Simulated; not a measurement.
The cluster SiO₂⁺. Charge 1, multiplicity 2. Geometry relaxed at PBE0-D4/def2-TZVP.

```csv
atom,x (Å),y (Å),z (Å)
Si1,0.132,0.969,0.495
O2,0.205,-0.791,0.281
O3,-0.337,-0.178,-0.776
```

The structure holds 1 bond(s) between oxygen atoms. Another isomer (doublet) lies 0.25 eV lower at r2SCAN-D4/def2-TZVP.

Task: Estimate the harmonic wavenumbers at UKS PBE0-D4/def2-TZVP (unscaled). Is this a minimum?

Result: 494, 709, 1220 cm⁻¹. Yes, no mode is imaginary beyond noise. Zero-point energy 14.5 kJ/mol. Hardware: 4 threads of Arm Neoverse V2 on a shared host. Wall time 6.5 s.
